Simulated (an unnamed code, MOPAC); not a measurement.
System: C2H3O, charge 0, multiplicity 2. SMILES: C[C]=O
Geometry from a B3LYP-D3(BJ)/def2-TZVP (unnamed code) optimisation:
```
C
H 1 1.0907
H 1 1.0907 2 107.26
H 1 1.0931 2 110.55 3 -120.60
C 1 1.5066 2 108.57 3 117.14
O 5 1.1781 1 128.79 2 121.85
```
Charge 0, spin multiplicity 2.

Wanted: vertical electron affinity to the singlet, in eV. Conventions: no dispersion term unless named; 6-31G* and kin with 6d, 5d where marked; spin-orbit terms left out; each state is the SCF solution reached for its charge and spin; UHF or UKS for open shells; non-relativistic. Ab initio and DFT rows: single points at B3LYP-D3(BJ) geometries (unnamed code). Semi-empirical rows: differences of heats of formation at the shared geometry for vertical values. Sets without +, aug- or the D of def2-TZVPD hold no diffuse functions, which anions need.

```
species             coefficient  E at B3LYP/6-31G* (unnamed code), Eh  E at wB97M-V/def2-TZVPD (unnamed code), Eh  heat of formation at PM6 (MOPAC), kcal/mol
------------------  -----------  ------------------------------  ------------------------------------  ------------------------------------------
charge -1, singlet           -1                      -153.11986                            -153.17784                                      -18.12
charge 0, doublet            +1                      -153.17950                            -153.18233                                      -17.34
```

 1 Eh = 27.2114 eV and 1 eV = 23.0605 kcal/mol.

Problem. Work the quantity out at each level.

Solution. 
- B3LYP/6-31G*: the sum of coefficient times E is -0.05964 Eh, or -1.623 eV. Result: -1.62 eV.
- wB97M-V/def2-TZVPD: the sum of coefficient times E is -0.00449 Eh, or -0.122 eV. Result: -0.12 eV.
- PM6: the sum of coefficient times heat of formation is 0.78 kcal/mol, or 0.03 eV.
